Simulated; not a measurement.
in.yaml

```yaml
crystal:
  periodic: [false, false, false]
  atoms:
    - {symbol: N, position_ang: [0.000000, -0.172031, 0.548148]}
    - {symbol: C, position_ang: [0.000000, 0.195022, -0.621447]}
    - {symbol: H, position_ang: [0.000000, 0.535251, 1.282826]}
    - {symbol: H, position_ang: [0.000000, -0.468538, -1.494872]}
basis:
  gaussian: {orbitals: def2-SVP}
magnetization: {spin_polarized: false, initial_magnetization: 1}
hamiltonian: {xc: {name: PBE0}}
correlation: {method: mp2, frozen_orbitals: {"N": 20}}
scf: {lower_state_search: light}
output: {forces: true}
```

```sh
$ dft run in.yaml --threads 1 --pin off --events-out ev --progress --plain --max-ram 2393MiB
```

One thing in this input was set wrong on purpose, beside settings that are merely unusual. What is the gravest fault, and what does the program do?

Wrong frozen-orbital counts. How the run ends: refused.
```
Error: "frozen_orbitals" has no count for C
```

Run time: the MP2/def2-SVP run behind this (4 atoms in its input) lasted 0.21 s of wall time on one thread of AMD EPYC 9B14. The host was shared, so the time is rough. The program was a development build.
